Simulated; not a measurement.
Computed against measured: atomisation enthalpy at 298 K

6 molecules with nitrogen; the atomisation enthalpy at 298 K in kJ/mol, computed less measured. Shapes, held fixed at every level: PBE0-D4/def2-TZVP. Flexible molecules stand in one conformer, not always the lowest. Thermal terms are harmonic and unscaled (PBE0-D4/def2-TZVP); the spin-orbit lowering of the free atoms is taken from their spectra. Programs: an electronic-structure code. Measured values: Active Thermochemical Tables, CRC Handbook of Chemistry and Physics.

Levels: A = SPW92/def2-TZVPP; B = r2SCAN-D4/def2-TZVPP; C = CCSD(T)/def2-SVP; D = CCSD(T)/def2-TZVPP.

| molecule | from tabulated heats | A | B | C | D |
| --- | --- | --- | --- | --- | --- |
| N2 (nitrogen) | 945 | +162 | -37 | -86 | -50 |
| N2H (dinitrogen monohydride) | 913 | +227 | -2 | -101 | -54 |
| CH3N (methanimine) | 1755 | +269 | -14 | -108 | -56 |
| C5H7N (1-methylpyrrole) | 5480 | +906 | +23 | -241 | -162 |
| C5H9N (pivalonitrile) | 6021 | +860 | -10 | -252 | -157 |
| C4H11N (tert-butylamine) | 5859 | +821 | -11 | -265 | -145 |

Task: Which level does best on this set, which worst, and which err to one side?

Result: 
```tsv
level	kind	mean error	mean absolute error	worst case
SPW92/def2-TZVPP	LDA	+540.8	540.8	C5H7N
r2SCAN-D4/def2-TZVPP	meta-GGA	-8.5	16.2	N2
CCSD(T)/def2-SVP	coupled cluster or CI	-175.5	175.5	C4H11N
CCSD(T)/def2-TZVPP	coupled cluster or CI	-104.0	104.0	C5H7N
```

On this set r2SCAN-D4/def2-TZVPP has the smallest mean absolute error and SPW92/def2-TZVPP the largest. SPW92/def2-TZVPP is too high in 6 of 6; r2SCAN-D4/def2-TZVPP is too low in 5 of 6; CCSD(T)/def2-SVP is too low in 6 of 6; CCSD(T)/def2-TZVPP is too low in 6 of 6. Heats of the atoms come from ATcT where it has them. The levels differ in basis as well as in method. For CCSD(T)/def2-SVP the error tends to grow with the atomisation enthalpy. Correlated wave functions converge slowly with the basis. T1 is large for N2H (0.040), so single-reference values are less sure there. Spin contamination: N2H (⟨S²⟩ up to 0.85). Open shells run unrestricted. The set is small.

Time and hardware: 26 timed runs behind this (inputs of 2 to 16 atoms) took 0.6 s to 10 min of wall time each (median 6.8 s), on 2 to 4 threads of AMD EPYC 7R13 or Arm Neoverse V2 (where recorded), plus one NVIDIA H100 GPU for 5 of the runs. For example: r2SCAN-D4/def2-TZVPP single point (5 runs, 3 to 16 atoms), 1.6 to 10 s each on 2 to 4 threads, plus one NVIDIA H100 GPU for one of the runs; PBE0-D4/def2-TZVP vibrational analysis (6 runs, 2 to 16 atoms), 2.1 s to 5.7 min each on 2 to 4 threads, plus one NVIDIA H100 GPU for one of the runs. The times give a sense of scale, and aren't a controlled comparison. Some hosts and some GPUs were shared, and the program was a development build.
